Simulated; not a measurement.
Two structures of CH3FO3, singlet, reached by relaxing down either side of one saddle point (PBE0-D4/def2-TZVP). Energies are electronic, without zero-point energy. Computed with an electronic-structure code (basis: def2-TZVPP and def2-QZVPP); correlated methods freeze the cores. Extrapolation: Hartree–Fock as exp(−7.88 √X), correlation as X^−2.97. First:

H1  (-0.175, 0.089, -1.434)
O2  (0.174, -0.713, -0.989)
C3  (0.208, -0.469, 0.296)
O4  (0.669, -1.511, 0.962)
O5  (-0.136, 0.572, 0.834)
H6  (-0.617, 1.537, -0.323)
F7  (-0.794, 1.766, -1.242)
H8  (0.670, -1.272, 1.897)
(Å)

Second:

H1  (-0.388, 0.603, -1.613)
O2  (0.179, -0.724, -0.987)
C3  (0.227, -0.543, 0.210)
O4  (0.663, -1.475, 1.036)
O5  (-0.134, 0.567, 0.832)
H6  (-0.443, 1.206, 0.153)
F7  (-0.728, 1.506, -1.573)
H8  (0.624, -1.141, 1.941)
(Å)

Q: Which bonds change from the first to the second?

A: CH₂O₃ ([O][C]([OH])[OH]) + HF → CH₂O₃ ([O][C]([OH])[OH]) + HF; bonds formed: H1–F7, O5–H6; bonds broken: H1–O2, H6–F7.

Q: Give the saddle point's structure and its height above each. (To be estimated.)

A: By the calculation: 44.5 kJ/mol above the first and 39.4 kJ/mol above the second (CCSD(T) at an estimated basis limit (MP2 extrapolated from triple and quadruple zeta, plus CCSD(T) − MP2 in triple zeta)).
H1  (-0.269, 0.343, -1.412)
O2  (0.145, -0.647, -1.028)
C3  (0.197, -0.463, 0.215)
O4  (0.644, -1.445, 0.957)
O5  (-0.160, 0.621, 0.778)
H6  (-0.488, 1.259, -0.091)
F7  (-0.695, 1.492, -1.300)
H8  (0.626, -1.161, 1.880)
(Å)

The T1 diagnostic stays at or below 0.015.

Labels in which every atom is bracketed show which atoms are joined, not bond orders.

For scale, one of the runs: CCSD(T)/def2-TZVPP, 197 basis functions, launched by `dft run in.yaml --threads 4 --pin off --events-out ev --progress --plain --max-ram 9574MiB`. The run took 50 s on 4 CPU threads of an Arm Neoverse V2 (shared host), with 2.7 GiB of host memory at its peak.
